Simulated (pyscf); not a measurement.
Optimised with ωB97X-D3(BJ)/def2-SVP in PySCF.

Question: Estimate the classical barrier height and the reaction energy of H₂O (SMILES O) + O=Hf(F)–F (SMILES [O]=[Hf]([F])[F]) → HO–Hf(OH)(F)–F (SMILES [OH][Hf]([OH])([F])[F]) at ωB97M-D3(BJ)/def2-TZVP. The step runs on the singlet surface, breaks H–O and forms Hf–O, H–O; take the separated reactants as zero.

Answer: ΔE‡ = -32.7 kcal/mol, ΔE = -87.5 kcal/mol. Zero-point energy shifts the barrier by -0.3 kcal/mol. It is an addition across a multiple bond or ene-type step, with an imaginary mode of 1057i cm⁻¹. On the reactant side the descent ends in an adduct with a Hf–O contact, 39.5 kcal/mol under the separated species and 4.7 kcal/mol under the saddle at ωB97X-D3(BJ)/def2-TZVP. At ωB97M-D3(BJ) the saddle lies under the separated reactants, which points to a path from their complex (located at ωB97X-D3(BJ) alone). What is counted as formed (Hf–O) is already present as a longer contact in the reactant adduct; forming that adduct is a step of its own. At the saddle there is also a short H–Hf contact that neither side keeps. At ωB97X-D3(BJ) the barrier from the zero used here is -34.8 kcal/mol. This is the saddle that the search found; another between the same sides may lie lower. Elements past Kr carry the def2 core potentials, without spin-orbit coupling.
